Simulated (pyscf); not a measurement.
**Routes from `[NH2][SiH2][NH][SiH2][NH2]` + `[FH]`**

The steps listed break two or three bonds and form as many. Each was searched with GFN2-xTB (tblite) first. Single points on ωB97X-D3(BJ)/def2-SVP structures (PySCF, gas phase). Energies: ωB97M-D3(BJ)/def2-TZVP, kcal/mol, from the separated reactants, singlet surface; ΔG‡ with ideal gas, 1 atm, RRHO with modes under 100 cm⁻¹ raised to 100, one conformer, R ln 2 for chiral ones without a mode under 150 cm⁻¹.

| products | type | ΔE‡ | ΔE | ΔG‡ 298 K | ΔG‡ 900 K | ν‡ (cm⁻¹) |
|---|---|---|---|---|---|---|
| H₂N–SiH₂–NH–SiH₂–NH₂ + HF | multi-bond step | 13.0 | 0.0 | 23.6 | 50.3 | 1351i |
| H₂N–SiH₂–NH–SiH(NH₂)–F + H₂ | four-centre exchange | 18.6 | -37.4 | 28.4 | 50.4 | 1028i |

Row 1: Three hydrogens move at once (from one end NH₂ to the other, from that one to F, and from F to the first), which gives the same molecules back. On the reactant side the descent ends in a bound adduct, 14.6 kcal/mol under the separated species and 27.0 kcal/mol under the saddle at ωB97X-D3(BJ)/def2-TZVP. On the product side the descent ends in a bound adduct, 14.7 kcal/mol under the separated species and 27.1 kcal/mol under the saddle at ωB97X-D3(BJ)/def2-TZVP. 

Plain bond fissions and candidates not yet searched are not listed, and one of them may be faster. Each barrier is that of the saddle found; lower ones may exist.
